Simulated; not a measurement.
For 1T (CdI2-type) TiTe₂, PBE (plane waves, PAW) gives:

lattice parameter a: 3.764 Å
c axis length: 6.962 Å
formation enthalpy: -0.702 eV/atom

What does r²SCAN+rVV10 (plane waves, PAW) give for the same quantities?


- lattice constant a: 3.785 Å (rises slightly)
- lattice parameter c: 6.591 Å (drops by 5.3 %)
- formation enthalpy: -0.837 eV/atom (moves by -0.135 eV/atom)

Changes are worked out from the printed values.

Unless a cell is named, each level is at its own relaxed cell (PBE 28.48, r²SCAN+rVV10 27.26 Å³/atom). The PBE lattice parameters come from an equation-of-state fit; the PBE formation enthalpy comes from a separate direct relaxation, which ended at c = 6.876 Å, as the layer spacing is soft at this level.

Levels without +SOC leave out spin–orbit coupling, which shifts energies and cells of such heavy elements.

Caveats: for a layered or molecular solid the relaxed cell lies over 5 % above the published volume, where the minimum can be shallow (PBE); the cell comes from a level without a dispersion term, which matters for the spacing of layers, chains or molecules (PBE). The program's density-functional and Hartree–Fock values are scalar-relativistic unless marked +SOC, with PAW data made under PBE.
